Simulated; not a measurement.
# BH₅OS: a reaction over two bond lengths

How does the energy of the system BH₃S + H₂O change over two coordinates at once? A grid of runs gives the map.

Program: an electronic-structure code. Level of theory: RHF/def2-SVP. These are calculated values, not measurements.

### 1 Reference run: BH₅OS, relaxed

Contents of input.yaml:

```yaml
crystal:
  periodic: [false, false, false]
  atoms:
    - { symbol: B, position_ang: [-0.294092, -0.539667, -0.544201] }
    - { symbol: S, position_ang: [1.614697, 0.510162, -0.209457] }
    - { symbol: H, position_ang: [-0.077743, -1.724647, -0.400932] }
    - { symbol: H, position_ang: [-0.869563, -0.041589, -1.48278] }
    - { symbol: H, position_ang: [0.249685, 0.603737, 0.948973] }
    - { symbol: O, position_ang: [-0.933501, 0.1336, 0.936061] }
    - { symbol: H, position_ang: [1.219641, 1.65402, -0.836777] }
    - { symbol: H, position_ang: [-0.909024, -0.595716, 1.589112] }
basis:
  gaussian: { orbitals: def2-SVP }
hamiltonian:
  xc: hf
output:
  forces: true
relax:
  f_tol: 0.02
  max_steps: 120
  constraints:
    - { distance: [0, 5] }
    - { distance: [1, 4] }
    - { distance: [0, 1] }
    - { distance: [4, 5] }
  escape_saddle: false
```

Run with:

```
dft run input.yaml --threads 1 --pin off --max-ram 2560MiB --backend cpu --events-out ev --progress --plain --runs-dir out
```

Output (excerpt; [...] marks lines left out):

```text
Warning: RAYON_NUM_THREADS=1 ignored (pool sized by the plan → 1); use --threads N
[...]
Functional definition: HF
[...]
758 factors; integrals over basis functions are off by at most 4.0e-4 eV
[...]
mean field -13598.55243919 eV, -499.7375847104 hartree, gradient 1.3e-5 eV, S^2 0.000000; 0 other end points of the search recorded, 0 dependent functions left out
[...]
reference -13598.55243919 eV, -499.7375847104 hartree; 17, 17 occupied and 54, 54 virtual orbitals, 758 factors
relax step   1: F+E_penalty+E_count = -13598.55243919 eV  Δ(F+E_penalty+E_count) = +0.000e0 eV  max|allowed force component| = 1.625e0 eV/Å  Δτ_max = 0.0000 Å  (34 SCF iters, accepted)
[...]
relax step   6: F+E_penalty+E_count = -13598.62568595 eV  Δ(F+E_penalty+E_count) = +1.068e-4 eV  max|allowed force component| = 3.900e-2 eV/Å  Δτ_max = 0.0123 Å  (35 SCF iters, rejected (line search))
[...]
relax step   7: F+E_penalty+E_count = -13598.62594121 eV  Δ(F+E_penalty+E_count) = -1.484e-4 eV  max|allowed force component| = 8.764e-3 eV/Å  Δτ_max = 0.0061 Å  (36 SCF iters, accepted)
  distance B 0 - O 5 held at 1.747372 Å   reaction = +1.8046e0 eV/Å
  distance S 1 - H 4 held at 1.792756 Å   reaction = +5.6982e-1 eV/Å
  distance B 0 - S 1 held at 2.204012 Å   reaction = +1.1860e0 eV/Å
  distance H 4 - O 5 held at 1.273234 Å   reaction = +2.9350e0 eV/Å
758 factors; integrals over basis functions are off by at most 3.6e-4 eV
[...]
mean field -13598.62594121 eV, -499.7402858599 hartree, gradient 4.5e-5 eV, S^2 0.000000; 1 other end points of the search recorded, 0 dependent functions left out
[...]
reference -13598.62594121 eV, -499.7402858599 hartree; 17, 17 occupied and 54, 54 virtual orbitals, 758 factors
Total energy: -13598.62594121 eV, -499.7402858599 hartree
Atom 0 at    -0.291354    -0.550209    -0.557064 Å, force     0.379176     1.253459     1.731567 eV/Å
Atom 1 at     1.594329     0.539192    -0.217840 Å, force    -1.436706    -0.566004     0.196225 eV/Å
Atom 2 at    -0.071247    -1.715584    -0.428638 Å, force     0.001285    -0.002342     0.004832 eV/Å
Atom 3 at    -0.883550    -0.059150    -1.463438 Å, force    -0.001614     0.001397    -0.004208 eV/Å
Atom 4 at     0.254238     0.613092     0.970718 Å, force    -2.247420    -1.225510    -0.431919 eV/Å
Atom 5 at    -0.906969     0.091395     0.947154 Å, force     3.315635     0.541355    -1.501176 eV/Å
Atom 6 at     1.271527     1.663208    -0.863320 Å, force    -0.001656     0.004923    -0.004084 eV/Å
Atom 7 at    -0.966873    -0.582044     1.612429 Å, force    -0.008699    -0.007278     0.008764 eV/Å
Dipole moment:    -0.140631    -0.026142     0.312085 e Å
```

It took 6.7 s on 1 thread of Arm Neoverse V2, shared host; peak memory 0.13 GiB.

Step by step:

```
step  energy from step 1 (eV)  largest force component (eV/Å)
   1                   0.0000                          1.6253
   2                  -0.0551                          0.4041
   3                  -0.0700                          0.1766
   4                  -0.0724                          0.1017
   5                  -0.0734                          0.0221
   6                  -0.0732                          0.0390
   7                  -0.0735                          0.0088
```

Close pairs (by a distance rule), those that changed most:

```
 bond  before (Å)  after (Å)  change (Å)
O6–H8       0.979      0.949      -0.031
S2–H7       1.363      1.336      -0.027
B1–H3       1.213      1.193      -0.020
B1–H4       1.208      1.189      -0.020
```

### 2 The grid

The axes are (1) distance S2–H5 (bond that forms): 13 values from 1.224 to 2.424 Å; (2) distance H5–O6 (bond that breaks): 13 values from 0.873 to 2.373 Å.

Relaxed at each point: all other coordinates. Energies count from a guessed transition structure relaxed with its forming and breaking bonds held. Points are written as (first, second).

Below, 3 of the grid's runs; all are launched alike.

### 3 Grid point (1.352 Å, 2.373 Å)

Contents of input.yaml:

```yaml
crystal:
  periodic: [false, false, false]
  atoms:
    - { symbol: B, position_ang: [-1.057187, -1.248807, -0.501208] }
    - { symbol: S, position_ang: [2.27794, 1.830663, 0.255397] }
    - { symbol: H, position_ang: [-1.868114, -2.094772, -0.227936] }
    - { symbol: H, position_ang: [-0.676096, -0.986099, -1.60576] }
    - { symbol: H, position_ang: [1.22501, 0.987793, 0.349272] }
    - { symbol: O, position_ang: [-0.571653, -0.550611, 0.540176] }
    - { symbol: H, position_ang: [1.497114, 2.791762, -0.242034] }
    - { symbol: H, position_ang: [-0.826917, -0.730024, 1.432094] }
basis:
  gaussian: { orbitals: def2-SVP }
hamiltonian:
  xc: hf
output:
  forces: true
relax:
  f_tol: 0.02
  max_steps: 50
  escape_saddle: false
  constraints: [{ distance: [1, 4] }, { distance: [4, 5] }]
scf:
  lower_state_search: "off"
```

Run with:

```
dft run input.yaml --threads 1 --pin off --max-ram 2560MiB --backend cpu --events-out ev --progress --plain --runs-dir out
```

Output (excerpt; [...] marks lines left out):

```text
Warning: RAYON_NUM_THREADS=1 ignored (pool sized by the plan → 1); use --threads N
[...]
Functional definition: HF
[...]
751 factors; integrals over basis functions are off by at most 2.9e-4 eV
[...]
mean field -13600.73517121 eV, -499.8177986324 hartree, gradient 8.3e-7 eV, S^2 0.000000; 0 other end points of the search recorded, 0 dependent functions left out
[...]
reference -13600.73517121 eV, -499.8177986324 hartree; 17, 17 occupied and 54, 54 virtual orbitals, 751 factors
relax step   1: F+E_penalty+E_count = -13600.73517121 eV  Δ(F+E_penalty+E_count) = +0.000e0 eV  max|allowed force component| = 9.372e-1 eV/Å  Δτ_max = 0.0000 Å  (23 SCF iters, accepted)
[...]
relax step   7: F+E_penalty+E_count = -13600.79751078 eV  Δ(F+E_penalty+E_count) = -1.397e-4 eV  max|allowed force component| = 2.436e-2 eV/Å  Δτ_max = 0.0093 Å  (26 SCF iters, accepted)
[...]
  distance H 4 - O 5 held at 2.373000 Å   reaction = -3.8209e-2 eV/Å
Total energy: -13600.79759140 eV, -499.8200925321 hartree
Atom 0 at    -1.094772    -1.282230    -0.478447 Å, force     0.008054     0.000941    -0.002150 eV/Å
Atom 1 at     2.285582     1.884662     0.330177 Å, force    -0.361493    -0.292805     0.002267 eV/Å
Atom 2 at    -1.890257    -2.142854    -0.204702 Å, force    -0.000125     0.002827    -0.003193 eV/Å
Atom 3 at    -0.768161    -1.058452    -1.609216 Å, force    -0.006574    -0.003486     0.002793 eV/Å
Atom 4 at     1.252330     1.012813     0.343343 Å, force     0.382030     0.322614    -0.006772 eV/Å
Atom 5 at    -0.540725    -0.534536     0.490977 Å, force    -0.029194    -0.027634    -0.004302 eV/Å
Atom 6 at     1.580300     2.864092    -0.239697 Å, force     0.005591    -0.006314     0.003875 eV/Å
Atom 7 at    -0.824200    -0.743589     1.367566 Å, force     0.001711     0.003857     0.007482 eV/Å
Dipole moment:    -0.478171    -0.176916     0.197762 e Å
Checks for a lower state left out: stability, starts, cluster_reference, orbital_swaps, neighbouring_geometries, increment
```

Run time: 5.7 s. Hardware: 1 thread of Arm Neoverse V2, shared host; peak memory 0.12 GiB.

That is −50 kcal/mol from the zero.

### 4 The run at (1.352 Å, 1.920 Å)

Contents of input.yaml:

```yaml
crystal:
  periodic: [false, false, false]
  atoms:
    - { symbol: B, position_ang: [-0.941918, -1.133776, -0.492047] }
    - { symbol: S, position_ang: [2.091728, 1.599567, 0.171478] }
    - { symbol: H, position_ang: [-1.784145, -1.946275, -0.218281] }
    - { symbol: H, position_ang: [-0.536276, -0.900894, -1.593149] }
    - { symbol: H, position_ang: [1.023983, 0.787315, 0.339024] }
    - { symbol: O, position_ang: [-0.442463, -0.434349, 0.547529] }
    - { symbol: H, position_ang: [1.311908, 2.62003, -0.19159] }
    - { symbol: H, position_ang: [-0.72272, -0.591714, 1.437036] }
basis:
  gaussian: { orbitals: def2-SVP }
hamiltonian:
  xc: hf
output:
  forces: true
relax:
  f_tol: 0.02
  max_steps: 50
  escape_saddle: false
  constraints: [{ distance: [1, 4] }, { distance: [4, 5] }]
scf:
  lower_state_search: "off"
```

Run with:

```
dft run input.yaml --threads 1 --pin off --max-ram 2560MiB --backend cpu --events-out ev --progress --plain --runs-dir out
```

Output:

```text
Warning: RAYON_NUM_THREADS=1 ignored (pool sized by the plan → 1); use --threads N
The last accepted step is kept in <dir> (removed where the run ends without a failure and the disk answers)
Engine: dft, aarch64-unknown-linux-gnu
Functional definition: HF
  exchange = exact_x
  correlation = 0
these checks for a lower state are left out or cut short: stability, starts, cluster_reference, orbital_swaps, neighbouring_geometries, increment
749 factors; integrals over basis functions are off by at most 4.3e-4 eV
mean field evaluation 1: about -13598.5332 eV, gradient 2.9e1 eV
mean field evaluation 2: about -13598.6139 eV, gradient 2.9e1 eV
mean field evaluation 4: about -13600.6149 eV, gradient 3.1e0 eV
mean field evaluation 8: about -13600.6502 eV, gradient 7.9e-5 eV
mean field -13600.65016730 eV, -499.8146747966 hartree, gradient 8.3e-7 eV, S^2 0.000000; 0 other end points of the search recorded, 0 dependent functions left out
the calculation of the forces begins
reference -13600.65016730 eV, -499.8146747966 hartree; 17, 17 occupied and 54, 54 virtual orbitals, 749 factors
relax step   1: F+E_penalty+E_count = -13600.65016730 eV  Δ(F+E_penalty+E_count) = +0.000e0 eV  max|allowed force component| = 9.083e-1 eV/Å  Δτ_max = 0.0000 Å  (23 SCF iters, accepted)
  distance S 1 - H 4 held at 1.352000 Å   reaction = +6.3169e-1 eV/Å
  distance H 4 - O 5 held at 1.920000 Å   reaction = +1.3856e-1 eV/Å
these checks for a lower state are left out or cut short: stability, starts, cluster_reference, orbital_swaps, neighbouring_geometries, increment
749 factors; integrals over basis functions are off by at most 4.4e-4 eV
mean field evaluation 16: about -13600.6884 eV, gradient 6.8e-1 eV
mean field -13600.68960790 eV, -499.8161242117 hartree, gradient 1.0e-6 eV, S^2 0.000000; 0 other end points of the search recorded, 0 dependent functions left out
the calculation of the forces begins
reference -13600.68960790 eV, -499.8161242117 hartree; 17, 17 occupied and 54, 54 virtual orbitals, 749 factors
relax step   2: F+E_penalty+E_count = -13600.68960790 eV  Δ(F+E_penalty+E_count) = -3.944e-2 eV  max|allowed force component| = 3.864e-1 eV/Å  Δτ_max = 0.0587 Å  (25 SCF iters, accepted)
  distance S 1 - H 4 held at 1.352000 Å   reaction = +3.3357e-1 eV/Å
  distance H 4 - O 5 held at 1.920000 Å   reaction = -2.6660e-1 eV/Å
these checks for a lower state are left out or cut short: stability, starts, cluster_reference, orbital_swaps, neighbouring_geometries, increment
749 factors; integrals over basis functions are off by at most 4.3e-4 eV
mean field -13600.69142135 eV, -499.8161908547 hartree, gradient 9.8e-7 eV, S^2 0.000000; 0 other end points of the search recorded, 0 dependent functions left out
the calculation of the forces begins
reference -13600.69142135 eV, -499.8161908547 hartree; 17, 17 occupied and 54, 54 virtual orbitals, 749 factors
relax step   3: F+E_penalty+E_count = -13600.69142135 eV  Δ(F+E_penalty+E_count) = -1.813e-3 eV  max|allowed force component| = 3.177e-1 eV/Å  Δτ_max = 0.0441 Å  (25 SCF iters, accepted)
  distance S 1 - H 4 held at 1.352000 Å   reaction = +2.4621e-1 eV/Å
  distance H 4 - O 5 held at 1.920000 Å   reaction = -4.5605e-1 eV/Å
these checks for a lower state are left out or cut short: stability, starts, cluster_reference, orbital_swaps, neighbouring_geometries, increment
749 factors; integrals over basis functions are off by at most 4.2e-4 eV
mean field evaluation 32: about -13600.5042 eV, gradient 3.7e0 eV
mean field -13600.68844606 eV, -499.8160815150 hartree, gradient 9.1e-7 eV, S^2 0.000000; 0 other end points of the search recorded, 0 dependent functions left out
the calculation of the forces begins
reference -13600.68844606 eV, -499.8160815150 hartree; 17, 17 occupied and 54, 54 virtual orbitals, 749 factors
relax step   4: F+E_penalty+E_count = -13600.68844606 eV  Δ(F+E_penalty+E_count) = +2.975e-3 eV  max|allowed force component| = 4.746e-1 eV/Å  Δτ_max = 0.1480 Å  (24 SCF iters, rejected (line search))
  distance S 1 - H 4 held at 1.352000 Å   reaction = +3.3196e-1 eV/Å
  distance H 4 - O 5 held at 1.920000 Å   reaction = -3.5237e-1 eV/Å
these checks for a lower state are left out or cut short: stability, starts, cluster_reference, orbital_swaps, neighbouring_geometries, increment
749 factors; integrals over basis functions are off by at most 4.3e-4 eV
mean field -13600.70114146 eV, -499.8165480622 hartree, gradient 9.8e-7 eV, S^2 0.000000; 0 other end points of the search recorded, 0 dependent functions left out
the calculation of the forces begins
reference -13600.70114146 eV, -499.8165480622 hartree; 17, 17 occupied and 54, 54 virtual orbitals, 749 factors
relax step   5: F+E_penalty+E_count = -13600.70114146 eV  Δ(F+E_penalty+E_count) = -9.720e-3 eV  max|allowed force component| = 8.191e-2 eV/Å  Δτ_max = 0.0537 Å  (25 SCF iters, accepted)
  distance S 1 - H 4 held at 1.352000 Å   reaction = +2.8144e-1 eV/Å
  distance H 4 - O 5 held at 1.920000 Å   reaction = -4.4201e-1 eV/Å
these checks for a lower state are left out or cut short: stability, starts, cluster_reference, orbital_swaps, neighbouring_geometries, increment
749 factors; integrals over basis functions are off by at most 4.3e-4 eV
mean field -13600.70300018 eV, -499.8166163688 hartree, gradient 1.0e-6 eV, S^2 0.000000; 0 other end points of the search recorded, 0 dependent functions left out
the calculation of the forces begins
reference -13600.70300018 eV, -499.8166163688 hartree; 17, 17 occupied and 54, 54 virtual orbitals, 749 factors
relax step   6: F+E_penalty+E_count = -13600.70300018 eV  Δ(F+E_penalty+E_count) = -1.859e-3 eV  max|allowed force component| = 3.878e-2 eV/Å  Δτ_max = 0.0390 Å  (25 SCF iters, accepted)
  distance S 1 - H 4 held at 1.352000 Å   reaction = +2.5004e-1 eV/Å
  distance H 4 - O 5 held at 1.920000 Å   reaction = -5.0169e-1 eV/Å
these checks for a lower state are left out or cut short: stability, starts, cluster_reference, orbital_swaps, neighbouring_geometries, increment
749 factors; integrals over basis functions are off by at most 4.3e-4 eV
mean field evaluation 64: about -13600.7032 eV, gradient 1.1e-6 eV
mean field -13600.70320319 eV, -499.8166238295 hartree, gradient 1.0e-6 eV, S^2 0.000000; 0 other end points of the search recorded, 0 dependent functions left out
the calculation of the forces begins
reference -13600.70320319 eV, -499.8166238295 hartree; 17, 17 occupied and 54, 54 virtual orbitals, 749 factors
relax step   7: F+E_penalty+E_count = -13600.70320319 eV  Δ(F+E_penalty+E_count) = -2.030e-4 eV  max|allowed force component| = 3.267e-2 eV/Å  Δτ_max = 0.0071 Å  (26 SCF iters, accepted)
  distance S 1 - H 4 held at 1.352000 Å   reaction = +2.5412e-1 eV/Å
  distance H 4 - O 5 held at 1.920000 Å   reaction = -5.0365e-1 eV/Å
these checks for a lower state are left out or cut short: stability, starts, cluster_reference, orbital_swaps, neighbouring_geometries, increment
749 factors; integrals over basis functions are off by at most 4.3e-4 eV
mean field -13600.70326103 eV, -499.8166259552 hartree, gradient 1.0e-6 eV, S^2 0.000000; 0 other end points of the search recorded, 0 dependent functions left out
the calculation of the forces begins
reference -13600.70326103 eV, -499.8166259552 hartree; 17, 17 occupied and 54, 54 virtual orbitals, 749 factors
relax step   8: F+E_penalty+E_count = -13600.70326103 eV  Δ(F+E_penalty+E_count) = -5.784e-5 eV  max|allowed force component| = 3.700e-3 eV/Å  Δτ_max = 0.0123 Å  (26 SCF iters, accepted)
  distance S 1 - H 4 held at 1.352000 Å   reaction = +2.5171e-1 eV/Å
  distance H 4 - O 5 held at 1.920000 Å   reaction = -5.0791e-1 eV/Å
these checks for a lower state are left out or cut short: stability, starts, cluster_reference, orbital_swaps, neighbouring_geometries, increment
749 factors; integrals over basis functions are off by at most 4.3e-4 eV
mean field -13600.70328385 eV, -499.8166267937 hartree, gradient 1.0e-6 eV, S^2 0.000000; 0 other end points of the search recorded, 0 dependent functions left out
the calculation of the forces begins
reference -13600.70328385 eV, -499.8166267937 hartree; 17, 17 occupied and 54, 54 virtual orbitals, 749 factors
relax step   9: F+E_penalty+E_count = -13600.70328385 eV  Δ(F+E_penalty+E_count) = -2.282e-5 eV  max|allowed force component| = 1.619e-2 eV/Å  Δτ_max = 0.0206 Å  (26 SCF iters, accepted)
  distance S 1 - H 4 held at 1.352000 Å   reaction = +2.4658e-1 eV/Å
  distance H 4 - O 5 held at 1.920000 Å   reaction = -5.1500e-1 eV/Å
Total energy: -13600.70328385 eV, -499.8166267937 hartree
Atom 0 at    -0.968276    -1.155960    -0.467492 Å, force     0.007929    -0.001144    -0.005306 eV/Å
Atom 1 at     2.101437     1.639305     0.213877 Å, force    -0.192314    -0.156827     0.023770 eV/Å
Atom 2 at    -1.805091    -1.982793    -0.217348 Å, force     0.004634     0.006419     0.000914 eV/Å
Atom 3 at    -0.594139    -0.946672    -1.585316 Å, force    -0.007015    -0.001099     0.005800 eV/Å
Atom 4 at     1.041499     0.809296     0.338467 Å, force     0.581087     0.482713    -0.072102 eV/Å
Atom 5 at    -0.417136    -0.425769     0.521224 Å, force    -0.391509    -0.332867     0.063274 eV/Å
Atom 6 at     1.375818     2.682303    -0.194300 Å, force    -0.003902    -0.000617    -0.000161 eV/Å
Atom 7 at    -0.734016    -0.619806     1.390888 Å, force     0.001090     0.003422    -0.016188 eV/Å
Dipole moment:    -0.562986    -0.214578     0.236591 e Å
Checks for a lower state left out: stability, starts, cluster_reference, orbital_swaps, neighbouring_geometries, increment
```

Wall time 6.1 s (1 thread of Arm Neoverse V2, shared host); peak memory 0.12 GiB.

Along the way: (the energy doesn't fall at every step)

```
step  energy from step 1 (eV)  largest force component (eV/Å)
   1                   0.0000                          0.9083
   2                  -0.0394                          0.3864
   3                  -0.0413                          0.3177
   4                  -0.0383                          0.4746
   5                  -0.0510                          0.0819
   6                  -0.0528                          0.0388
   7                  -0.0530                          0.0327
   8                  -0.0531                          0.0037
   9                  -0.0531                          0.0162
```

Distances of close pairs at the start and the end, largest changes first:

```
 bond  before (Å)  after (Å)  change (Å)
B1–O6       1.349      1.347      -0.002
B1–H4       1.196      1.197      +0.001
B1–H3       1.202      1.203      +0.001
S2–H7       1.335      1.335      -0.000
O6–H8       0.946      0.946      -0.000
S2–H5       1.352      1.352      +0.000
```

On the map this point reads −48 kcal/mol.

(Continued in part 2 of 2.)
